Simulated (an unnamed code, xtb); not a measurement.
# Loss of C2H6: C3H7FO → CHFO + C2H6

Species: C3H7FO `COC(C)F`, singlet; CHFO (formyl fluoride) `O=CF`, singlet; C2H6 `CC`, singlet. 

Shapes, held fixed at every level: PBE0-D4/def2-TZVP. Flexible molecules stand in one conformer, not always the lowest. Programs: unnamed code, xtb 6.7.1. The zero-point and thermal change to 298 K, harmonic and unscaled (PBE0-D4/def2-TZVP), is -10.2 kJ/mol.

| level | kind | ΔH(298 K) (kJ/mol) | less CCSD(T)/CBS estimate | core time (sum over the molecules) |
| --- | --- | --- | --- | --- |
| GFN0-xTB | semi-empirical | -28.0 | -18.6 | – |
| HF/def2-SVP | Hartree–Fock | -17.0 | -7.6 | – |
| HF/def2-TZVPP | Hartree–Fock | -26.7 | -17.3 | – |
| PBE-D4/def2-TZVPP | GGA | -18.7 | -9.3 | 14 s |
| r2SCAN-D4/def2-TZVPP | meta-GGA | -11.4 | -2.0 | 27 s |
| PBE0-D4/def2-TZVPP | global hybrid | -5.1 | +4.3 | 14 s |
| CCSD(T)/def2-TZVPP | coupled cluster or CI | -15.1 | -5.7 | 16 min |
| CCSD(T)/CBS estimate | coupled cluster or CI | -9.4 | 0.0 | 28 min |

The highest level, CCSD(T)/CBS estimate, gives ΔH(298 K) = -9.4 kJ/mol; the levels span -28.0 to -5.1. The column of differences is taken from that level and isn't an error. No measured value is set beside it here. The CBS estimate extrapolates MP2 from def2-TZVPP and def2-QZVPP and adds CCSD(T) − MP2 in the triple-zeta set, cores frozen. Core time is wall time times threads, on shared x86 and Arm servers, and rough.

Hardware: 1 to 4 threads of various AMD EPYC, Arm Neoverse and Intel Xeon processors (where recorded). Some hosts were shared, and the unnamed code was a development build.
